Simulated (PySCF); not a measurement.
Job for PySCF: R-BP86/6-31G* on SiH4 (SMILES [SiH4]), a point of a bond scan (R = 1.776 Å).

```python
from pyscf import gto, scf, dft, mp
from pyscf.data.elements import chemcore

mol = gto.M(
    atom='''
    Si    0.00000000   -0.00000000   -0.00000000
    H    -0.22036888   -1.37561866   -1.10202744
    H    -0.73864197    1.17247397   -0.52050995
    H     1.44017280    0.32787109    0.09808491
    H    -0.51789009   -0.35399618    1.34078124
    ''',
    basis='6-31g*',
    cart=True,
    charge=0, spin=0, verbose=3, max_memory=1800)
mf = dft.RKS(mol, xc='b88,p86')
mf.conv_tol = 1e-8
mf.max_cycle = 100
mf.kernel()
if not mf.converged:
    mf = mf.newton().run(mf.mo_coeff, mf.mo_occ)
```

It printed:

```
converged SCF energy = -291.867962871197
```

The calculation finished and met its thresholds.

Cost: roughly 0.7 core-seconds.
